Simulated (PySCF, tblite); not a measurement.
# C4H9N: changes of charge

Wanted: changes of charge for C4H9N (`CC1(C)CN1`).

Computed with tblite 0.8.0 and PySCF 2.14.0 and routines of our own; the level stands in each step. Atoms count from 0.

### 1 The system as given

14 atoms, charge 0, multiplicity 1; geometry from: start built from the parent or by distance geometry.

### 2 Optimising the geometry with GFN2-xTB

Job settings and geometry (Å):

```
{"job": {"kind": "relax", "xc": "GFN2-xTB", "basis": "xTB"}, "charge": 0, "multiplicity": 1}
C     -0.974200     1.174200    -0.031100
C     -0.099500    -0.012000     0.036100
C      1.302600     0.280500     0.579000
C     -0.613100    -1.399300    -0.036700
N     -0.084600    -0.782900    -1.181500
H     -0.608400     1.987400     0.630600
H     -2.002900     0.864300     0.235600
H     -0.904100     1.612400    -1.050200
H      1.942000    -0.612000     0.652600
H      1.737200     0.987400    -0.160300
H      1.209100     0.840600     1.531800
H     -1.706000    -1.571300    -0.001600
H     -0.036000    -2.280400     0.331900
H      0.836600    -1.089900    -1.580700
```

On the command line:

```bash
OMP_NUM_THREADS=1 python redox_run.py task.json out
```

One launch serves the whole session: the jobs run in the order shown.

What it wrote:

```text
step      E/eV     max force
  0    -436.19794    2.588
  1    -436.38537    0.956
  2    -436.43659    0.598
  3    -436.48686    0.544
  4    -436.50448    0.369
  5    -436.51647    0.346
  6    -436.52835    0.323
  7    -436.53980    0.278
  8    -436.54840    0.234
  9    -436.55498    0.204
 10    -436.56053    0.196
 11    -436.56588    0.214
 12    -436.57054    0.190
 13    -436.57376    0.144
 14    -436.57589    0.120
 15    -436.57741    0.107
 16    -436.57835    0.096
 17    -436.57892    0.063
 18    -436.57935    0.053
 19    -436.57974    0.058
 20    -436.58012    0.070
 21    -436.58055    0.073
 22    -436.58116    0.073
 23    -436.58210    0.082
 24    -436.58331    0.100
 25    -436.58446    0.099
 26    -436.58539    0.070
 27    -436.58620    0.064
 28    -436.58712    0.088
 29    -436.58837    0.117
 30    -436.58991    0.122
 31    -436.59153    0.124
 32    -436.59301    0.095
 33    -436.59443    0.090
 34    -436.59599    0.105
 35    -436.59768    0.139
 36    -436.59930    0.276
 37    -436.60173    0.166
 38    -436.60499    0.149
 39    -436.60774    0.137
 40    -436.60991    0.156
 41    -436.61226    0.106
 42    -436.61389    0.107
 43    -436.61531    0.135
 44    -436.61650    0.104
 45    -436.61774    0.085
 46    -436.61835    0.066
 47    -436.61882    0.058
 48    -436.61945    0.052
 49    -436.62007    0.065
 50    -436.62089    0.094
 51    -436.62184    0.091
 52    -436.62293    0.120
 53    -436.62409    0.104
 54    -436.62565    0.134
 55    -436.62729    0.112
 56    -436.62840    0.071
 57    -436.62928    0.076
 58    -436.63002    0.076
 59    -436.63104    0.094
 60    -436.63235    0.098
 61    -436.63333    0.118
 62    -436.63369    0.098
 63    -436.63465    0.072
 64    -436.63507    0.066
 65    -436.63596    0.063
 66    -436.63684    0.077
 67    -436.63867    0.097
 68    -436.64018    0.104
 69    -436.64146    0.092
 70    -436.64255    0.083
 71    -436.64352    0.097
 72    -436.64459    0.094
 73    -436.64572    0.101
 74    -436.64637    0.036
 75    -436.64651    0.031
 76    -436.64665    0.023
 77    -436.64678    0.028
 78    -436.64683    0.016
 79    -436.64686    0.015
 80    -436.64690    0.017
 81    -436.64694    0.017
 82    -436.64698    0.015
 83    -436.64701    0.012
 84    -436.64702    0.009
```

Relaxation path: (not every step is listed)

```
step  energy from step 0 (eV)  largest force (eV/Å)
   0                   0.0000                2.5884
   1                  -0.1874                0.9558
   2                  -0.2387                0.5982
   3                  -0.2889                0.5444
   4                  -0.3065                0.3685
   5                  -0.3185                0.3464
   6                  -0.3304                0.3234
   7                  -0.3419                0.2784
   8                  -0.3505                0.2338
  15                  -0.3795                0.1067
  22                  -0.3832                0.0729
  29                  -0.3904                0.1174
  36                  -0.4014                0.2758
  43                  -0.4174                0.1345
  50                  -0.4229                0.0945
  57                  -0.4313                0.0759
  64                  -0.4371                0.0656
  71                  -0.4456                0.0969
  78                  -0.4489                0.0159
  79                  -0.4489                0.0150
  80                  -0.4490                0.0167
  81                  -0.4490                0.0170
  82                  -0.4490                0.0149
  83                  -0.4491                0.0116
  84                  -0.4491                0.0094
```

Distances of close pairs at the start and the end, largest changes first:

```csv
bond,before (Å),after (Å),change (Å)
C3–N4,1.404,1.450,+0.047
C0–C1,1.475,1.512,+0.037
N4–H13,1.050,1.015,-0.035
C3–H12,1.116,1.084,-0.031
C3–H11,1.107,1.082,-0.025
C0–H7,1.112,1.088,-0.023
C2–H9,1.111,1.089,-0.022
C0–H5,1.110,1.089,-0.022
```

The next job starts from the end point, and lists it.

### 3 Harmonic vibrations with GFN2-xTB

Job settings and geometry (Å):

```
{"job": {"kind": "ir", "xc": "GFN2-xTB", "basis": "xTB"}, "charge": 0, "multiplicity": 1}
C     -0.988019     1.184894    -0.068464
C     -0.041392     0.005650    -0.084058
C      1.346010     0.315457     0.435550
C     -0.585805    -1.359551     0.102673
N     -0.196808    -0.887928    -1.212395
H     -1.179799     1.502557     0.954944
H     -1.926964     0.910170    -0.539184
H     -0.555942     2.018749    -0.618187
H      1.980138    -0.569150     0.406413
H      1.808860     1.093666    -0.170055
H      1.293516     0.667545     1.464451
H     -1.651204    -1.494789     0.232903
H      0.022024    -2.104615     0.604133
H      0.674029    -1.283601    -1.553056
```

What it wrote:

```text
mode    cm-1     km/mol
  1     147.7      0.01
  2     181.5      0.01
  3     333.3      5.22
  4     347.5      0.54
  5     386.6      4.42
  6     398.9      1.36
  7     755.0      1.94
  8     884.1     29.91
  9     922.5     10.15
 10     944.9      8.97
 11     973.0      2.27
 12     987.7     17.02
 13    1001.7      3.80
 14    1060.6     12.30
 15    1077.9     11.57
 16    1119.8      4.69
 17    1145.4     34.07
 18    1212.9     18.40
 19    1299.9     31.73
 20    1399.4     11.20
 21    1405.4      9.73
 22    1418.3     15.22
 23    1473.7      6.40
 24    1483.1      4.92
 25    1486.8      2.58
 26    1496.0      9.42
 27    1506.1      4.24
 28    3013.1     16.33
 29    3018.1      4.67
 30    3020.8     57.48
 31    3023.3     19.81
 32    3026.4     69.04
 33    3029.1     54.12
 34    3061.3      7.60
 35    3064.9     47.02
 36    3360.8     19.67
ZPE 325.789  H(298)-E 343.976  G(298)-E 250.729 kJ/mol  S 312.75 J/(mol K)
```

Which atoms move in the most intense modes:

```
cm⁻¹  km/mol                                  atoms
 884    29.9  H11 29 %, H12 23 %, H13 14 %, N4 11 %
1145    34.1                       C1 29 %, N4 14 %
1300    31.7                      C1 57 %, H13 12 %
3021    57.5              H5 46 %, H7 19 %, H8 17 %
3023    19.8            H12 52 %, H10 16 %, H9 14 %
3026    69.0            H8 36 %, H12 33 %, H10 19 %
3029    54.1                       H7 65 %, H5 17 %
3065    47.0                      H11 57 %, H6 36 %
```

### 4 Relaxing the molecule at PBE0-D3(BJ)/def2-SVP

Settings changed since step 3:

```diff
@@ -1,2 +1,2 @@
-{"job": {"kind": "ir", "xc": "GFN2-xTB", "basis": "xTB"}, "charge": 0, "multiplicity": 1}
+{"job": {"xc": "PBE0", "basis": "def2-SVP", "d3": "d3bj", "grid": 1, "kind": "geom"}, "charge": 0, "multiplicity": 1}
 C     -0.988019     1.184894    -0.068464
```

What it wrote:

```text
step   0  E = -212.15817194  max force = 0.011191
step   1  E = -212.15971351  max force = 0.002019
step   2  E = -212.15973788  max force = 0.000182
step   3  E = -212.15974067  max force = 0.000117
optimisation converged
```

Wall time 36 s (1 thread of Intel Xeon Platinum 8259CL at 2.50GHz, shared host); peak memory 0.49 GiB.

Along the way:

```
step  energy from step 0 (eV)  largest force component (eV/Å)
   0                   0.0000                          0.5755
   1                  -0.0419                          0.1038
   2                  -0.0426                          0.0094
   3                  -0.0427                          0.0060
```

Distances of close pairs at the start and the end, largest changes first:

```
  bond  before (Å)  after (Å)  change (Å)
C3–H11       1.082      1.096      +0.014
 C0–H7       1.088      1.102      +0.014
 C2–H9       1.089      1.102      +0.013
 C0–H5       1.089      1.102      +0.013
 C0–H6       1.086      1.099      +0.013
C2–H10       1.089      1.102      +0.013
 C2–H8       1.089      1.101      +0.012
C3–H12       1.084      1.096      +0.012
```

The final coordinates are the input of the step that follows.

```csv
at the end point,value
point group (found at 0.08 Å tolerance),C1
"rotational constants (GHz, main isotopes)","6.399, 5.414, 3.890"
dipole moment (D),1.68
```

### 5 Harmonic vibrations (C4H9N): PBE0-D3(BJ)/def2-SVP

Job settings and geometry (Å):

```
{"job": {"xc": "PBE0", "basis": "def2-SVP", "d3": "d3bj", "grid": 2, "kind": "hessian"}, "charge": 0, "multiplicity": 1}
C     -0.989932     1.190881    -0.056790
C     -0.050594     0.011109    -0.078722
C      1.333770     0.288575     0.454747
C     -0.592800    -1.362036     0.052549
N     -0.183292    -0.849481    -1.249204
H     -1.159612     1.543273     0.973000
H     -1.957302     0.919976    -0.501435
H     -0.573160     2.028110    -0.639631
H      1.962885    -0.614810     0.430617
H      1.832204     1.068482    -0.144224
H      1.294519     0.644103     1.496557
H     -1.670041    -1.518623     0.179192
H      0.031838    -2.112514     0.551385
H      0.723122    -1.235182    -1.511860
```

What it wrote:

```text
coarse grid: 10992 points
cycle   1  E = -212.0956669803  dE =  4.752e-01  |g| = 3.634e-01  |ddm| = 3.653e+00
cycle   2  E = -212.0940281385  dE =  1.639e-03  |g| = 3.895e-01  |ddm| = 9.452e-01
cycle   3  E = -212.1313512590  dE = -3.732e-02  |g| = 4.859e-02  |ddm| = 4.827e-01
cycle   4  E = -212.1317209722  dE = -3.697e-04  |g| = 2.427e-02  |ddm| = 6.230e-02
cycle   5  E = -212.1318525929  dE = -1.316e-04  |g| = 3.783e-03  |ddm| = 2.837e-02
cycle   6  E = -212.1318554038  dE = -2.811e-06  |g| = 1.474e-03  |ddm| = 5.903e-03
final grid: 104176 points
cycle   7  E = -212.1597575951  dE = -2.785e-05  |g| = 8.178e-03  |ddm| = 3.074e-02
cycle   8  E = -212.1597513509  dE =  6.244e-06  |g| = 9.618e-03  |ddm| = 2.049e-02
cycle   9  E = -212.1597754670  dE = -2.412e-05  |g| = 6.326e-04  |ddm| = 1.148e-02
cycle  10  E = -212.1597755562  dE = -8.921e-08  |g| = 1.478e-04  |ddm| = 7.549e-04
cycle  11  E = -212.1597755612  dE = -5.055e-09  |g| = 2.639e-05  |ddm| = 1.687e-04
cycle  12  E = -212.1597755613  dE = -1.312e-10  |g| = 1.229e-05  |ddm| = 4.649e-05
cycle  13  E = -212.1597755614  dE = -3.774e-11  |g| = 1.143e-06  |ddm| = 1.347e-05
converged SCF energy = -212.1597755614

mode    cm-1
  1     203.3
  2     239.1
  3     352.9
  4     360.7
  5     403.2
  6     412.2
  7     727.0
  8     857.6
  9     909.1
 10     946.3
 11     963.8
 12     971.4
 13    1006.9
 14    1059.8
 15    1099.6
 16    1118.1
 17    1168.2
 18    1253.6
 19    1328.7
 20    1382.0
 21    1410.8
 22    1418.6
 23    1445.5
 24    1461.3
 25    1465.0
 26    1477.2
 27    1524.0
 28    3044.2
 29    3052.9
 30    3114.7
 31    3135.7
 32    3141.1
 33    3146.2
 34    3171.2
 35    3209.6
 36    3546.2
ZPE 332.130  H(298)-E 349.714  G(298)-E 258.035 kJ/mol  S 307.50 J/(mol K)
```

Run time: 7.4 min. Hardware: 1 thread of Intel Xeon Platinum 8259CL at 2.50GHz, shared host; peak memory 1.6 GiB.

Zero-point energy 332.13 kJ/mol (xTB gave 325.79).

### 6 Single point (C4H9N): wB97X-D3(BJ)/ma-def2-TZVP

Geometry: PBE0-D3(BJ)/def2-SVP.

Settings changed since step 5:

```diff
@@ -1,2 +1,2 @@
-{"job": {"xc": "PBE0", "basis": "def2-SVP", "d3": "d3bj", "grid": 2, "kind": "hessian"}, "charge": 0, "multiplicity": 1}
+{"job": {"kind": "sp", "xc": "wB97X", "basis": "ma-def2-TZVP", "d3": "d3bj", "grid": 2}, "charge": 0, "multiplicity": 1}
 C     -0.989932     1.190881    -0.056790
```

What it wrote:

```text
coarse grid: 10992 points
cycle   1  E = -212.7395678358  dE =  7.660e-01  |g| = 3.237e-01  |ddm| = 2.617e+00
cycle   2  E = -212.7569402245  dE = -1.737e-02  |g| = 2.323e-01  |ddm| = 5.881e-01
cycle   3  E = -212.7667885004  dE = -9.848e-03  |g| = 5.433e-02  |ddm| = 2.315e-01
cycle   4  E = -212.7674002821  dE = -6.118e-04  |g| = 1.491e-02  |ddm| = 6.683e-02
cycle   5  E = -212.7674552307  dE = -5.495e-05  |g| = 3.972e-03  |ddm| = 2.386e-02
cycle   6  E = -212.7674598765  dE = -4.646e-06  |g| = 7.837e-04  |ddm| = 6.895e-03
final grid: 104176 points
cycle   7  E = -212.7502580791  dE = -5.327e-05  |g| = 2.847e-03  |ddm| = 7.172e-02
cycle   8  E = -212.7502595347  dE = -1.456e-06  |g| = 1.728e-03  |ddm| = 9.034e-03
cycle   9  E = -212.7502602094  dE = -6.748e-07  |g| = 2.778e-04  |ddm| = 1.714e-03
cycle  10  E = -212.7502602380  dE = -2.864e-08  |g| = 1.172e-04  |ddm| = 9.926e-04
cycle  11  E = -212.7502602419  dE = -3.827e-09  |g| = 2.859e-05  |ddm| = 1.625e-04
converged SCF energy = -212.7502602419
```

It took 28 s on 1 thread of Intel Xeon Platinum 8259CL at 2.50GHz, shared host; peak memory 0.77 GiB.

### 7 Single point (C₄H₉N+ (doublet)): wB97X-D3(BJ)/ma-def2-TZVP

Geometry: PBE0-D3(BJ)/def2-SVP, that of another charge or spin state.

Settings changed since step 6:

```diff
@@ -1,2 +1,2 @@
-{"job": {"kind": "sp", "xc": "wB97X", "basis": "ma-def2-TZVP", "d3": "d3bj", "grid": 2}, "charge": 0, "multiplicity": 1}
+{"job": {"kind": "sp", "xc": "wB97X", "basis": "ma-def2-TZVP", "d3": "d3bj", "grid": 2}, "charge": 1, "multiplicity": 2}
 C     -0.989932     1.190881    -0.056790
```

What it wrote:

```text
final grid: 104176 points
cycle   1  E = -212.3614433355  dE = -1.862e-02  |g| = 3.334e-01  |ddm| = 6.512e-01
cycle   2  E = -212.3596336671  dE =  1.810e-03  |g| = 3.383e-01  |ddm| = 4.223e-01
cycle   3  E = -212.4067910463  dE = -4.716e-02  |g| = 3.352e-02  |ddm| = 2.350e-01
cycle   4  E = -212.4073811250  dE = -5.901e-04  |g| = 1.020e-02  |ddm| = 3.095e-02
cycle   5  E = -212.4075114799  dE = -1.304e-04  |g| = 4.254e-03  |ddm| = 1.968e-02
cycle   6  E = -212.4075510888  dE = -3.961e-05  |g| = 2.556e-03  |ddm| = 9.864e-03
cycle   7  E = -212.4075698205  dE = -1.873e-05  |g| = 1.329e-03  |ddm| = 7.318e-03
cycle   8  E = -212.4075768743  dE = -7.054e-06  |g| = 8.103e-04  |ddm| = 4.688e-03
cycle   9  E = -212.4075802551  dE = -3.381e-06  |g| = 4.666e-04  |ddm| = 3.524e-03
cycle  10  E = -212.4075813989  dE = -1.144e-06  |g| = 2.369e-04  |ddm| = 2.099e-03
cycle  11  E = -212.4075817720  dE = -3.731e-07  |g| = 8.474e-05  |ddm| = 1.685e-03
cycle  12  E = -212.4075817907  dE = -1.875e-08  |g| = 6.202e-05  |ddm| = 2.488e-04
cycle  13  E = -212.4075818016  dE = -1.088e-08  |g| = 2.325e-05  |ddm| = 3.078e-04
cycle  14  E = -212.4075818036  dE = -1.958e-09  |g| = 1.219e-05  |ddm| = 8.048e-05
converged SCF energy = -212.4075818036
```

It took 78 s on 1 thread of Intel Xeon Platinum 8259CL at 2.50GHz, shared host; peak memory 0.81 GiB.

### 8 Optimising the geometry with GFN2-xTB

This step treats C₄H₉N+ (doublet), labelled `CC1(C)C[NH+]1` (the label fixes atoms and charge, not where charge and spin sit).

Job settings and geometry (Å):

```
{"job": {"kind": "relax", "xc": "GFN2-xTB", "basis": "xTB"}, "charge": 1, "multiplicity": 2}
C     -0.973700     1.184800    -0.062100
C     -0.061300     0.019800    -0.101700
C      1.351200     0.281000     0.457900
C     -0.595300    -1.347400     0.031900
N     -0.186500    -0.853300    -1.237900
H     -1.170600     1.541500     0.964200
H     -1.956900     0.925800    -0.512400
H     -0.561700     2.037100    -0.634600
H      1.971900    -0.621600     0.429400
H      1.822800     1.065800    -0.138900
H      1.287600     0.640100     1.489700
H     -1.678500    -1.525300     0.179100
H      0.020700    -2.110200     0.568000
H      0.730500    -1.237100    -1.520700
```

What it wrote:

```text
step      E/eV     max force
  0    -422.85816    2.642
  1    -423.06773    1.815
  2    -423.13245    0.657
  3    -423.15598    0.484
  4    -423.18093    0.426
  5    -423.19959    0.387
  6    -423.21052    0.305
  7    -423.21854    0.232
  8    -423.22470    0.213
  9    -423.22961    0.169
 10    -423.23325    0.159
 11    -423.23623    0.178
 12    -423.23906    0.151
 13    -423.24237    0.178
 14    -423.24624    0.195
 15    -423.24959    0.176
 16    -423.25148    0.098
 17    -423.25229    0.055
 18    -423.25272    0.055
 19    -423.25302    0.046
 20    -423.25322    0.033
 21    -423.25339    0.033
 22    -423.25354    0.033
 23    -423.25370    0.045
 24    -423.25386    0.043
 25    -423.25401    0.035
 26    -423.25418    0.039
 27    -423.25438    0.039
 28    -423.25462    0.043
 29    -423.25484    0.037
 30    -423.25501    0.029
 31    -423.25514    0.032
 32    -423.25526    0.037
 33    -423.25537    0.032
 34    -423.25545    0.018
 35    -423.25550    0.017
 36    -423.25554    0.018
 37    -423.25560    0.023
 38    -423.25567    0.022
 39    -423.25575    0.026
 40    -423.25584    0.026
 41    -423.25595    0.030
 42    -423.25606    0.031
 43    -423.25616    0.028
 44    -423.25626    0.030
 45    -423.25640    0.040
 46    -423.25660    0.044
 47    -423.25682    0.039
 48    -423.25697    0.024
 49    -423.25704    0.021
 50    -423.25708    0.023
 51    -423.25713    0.022
 52    -423.25717    0.015
 53    -423.25720    0.014
 54    -423.25723    0.011
 55    -423.25725    0.012
 56    -423.25727    0.012
 57    -423.25729    0.009
```

Relaxation path: (not every step is listed)

```csv
step,energy from step 0 (eV),largest force (eV/Å)
0,0.0000,2.6419
1,-0.2096,1.8152
2,-0.2743,0.6567
3,-0.2978,0.4845
4,-0.3228,0.4255
5,-0.3414,0.3871
6,-0.3524,0.3051
7,-0.3604,0.2317
8,-0.3665,0.2132
12,-0.3809,0.1514
16,-0.3933,0.0975
20,-0.3951,0.0329
24,-0.3957,0.0430
28,-0.3965,0.0425
32,-0.3971,0.0369
36,-0.3974,0.0184
40,-0.3977,0.0260
44,-0.3981,0.0303
48,-0.3988,0.0241
52,-0.3990,0.0148
53,-0.3990,0.0137
54,-0.3991,0.0114
55,-0.3991,0.0123
56,-0.3991,0.0117
57,-0.3991,0.0088
```

Distances of close pairs at the start and the end, largest changes first:

| bond | before (Å) | after (Å) | change (Å) |
| --- | --- | --- | --- |
| C1–C3 | 1.474 | 1.578 | +0.104 |
| C1–C2 | 1.542 | 1.491 | -0.051 |
| C3–N4 | 1.423 | 1.390 | -0.033 |
| C3–H12 | 1.117 | 1.086 | -0.032 |
| C0–H6 | 1.112 | 1.087 | -0.025 |
| C3–H11 | 1.108 | 1.085 | -0.023 |
| C1–N4 | 1.438 | 1.417 | -0.021 |
| C0–C1 | 1.480 | 1.499 | +0.018 |

The final coordinates are the input of the step that follows.

(Continued in part 2 of 3.)
